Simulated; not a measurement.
in.yaml

```yaml
crystal:
  periodic: [false, false, false]
  atoms:
    - {symbol: N, position_ang: [0.000000, -0.058160, 2.214672]}
    - {symbol: Si, position_ang: [0.000000, 0.085636, 0.645153]}
    - {symbol: Si, position_ang: [0.000000, -0.107473, -1.688146]}
    - {symbol: H, position_ang: [0.000000, 1.416707, -1.713659]}
basis:
  gaussian: {orbitals: STO-3G}
total_charge: 1
magnetization: {spin_polarized: false, initial_magnetization: 1}
correlation: {method: sc_nevpt2, electrons: outside_noble_gas, active_space: {window: {electrons: 3, orbitals: 3}, states: [{multiplicity: 2, irrep: Sigma, weights: [1]}]}}
```

```sh
$ dft run in.yaml --threads 1 --pin off --events-out ev --progress --plain --max-ram 2393MiB
```

Question: One thing in this input was set wrong on purpose, beside settings that are merely unusual. What is the gravest fault, and what does the program do?

Answer: Irrep not in the group. How the run ends: stopped by an error.
```
the irreps are read with x along [0.000, 1.000, 0.000], y along [0.000, 0.000, 1.000] and z along [1.000, 0.000, 0.000] of the geometry given
405 factors; integrals over basis functions are off by at most 2.7e-8 eV
mean field evaluation 1: about -16986.5849 eV, gradient 6.4e1 eV
mean field evaluation 2: about -16986.6017 eV, gradient 6.4e1 eV
mean field evaluation 4: about -17007.6165 eV, gradient 1.5e1 eV
mean field evaluation 8: about -17011.5145 eV, gradient 2.0e0 eV
mean field evaluation 16: about -17011.6703 eV, gradient 4.8e-2 eV
mean field evaluation 32: about -17004.9566 eV, gradient 2.3e1 eV
mean field evaluation 64: about -17011.4032 eV, gradient 6.1e-1 eV
mean field evaluation 96: about -17007.4574 eV, gradient 2.0e0 eV
mean field evaluation 128: about -17007.1623 eV, gradient 4.6e0 eV
mean field evaluation 160: about -17011.6731 eV, gradient 1.6e-3 eV
mean field evaluation 192: about -17011.6703 eV, gradient 2.5e-6 eV
mean field -17011.67032456 eV, -625.1673535034 hartree, gradient 1.7e-6 eV, S^2 0.750000; 15 other end points of the search recorded, 0 dependent functions left out
reference -17011.67032456 eV, -625.1673535034 hartree; 18, 17 occupied and 6, 7 virtual orbitals, 405 factors
Error: the irrep Sigma is not accepted for these orbitals, which take A', A'', or 1 to 2
```

Cost: the run behind this (4 atoms in its input) lasted 0.75 s of wall time on one thread of Arm Neoverse V2. The host was shared with other jobs. The program was a development build.
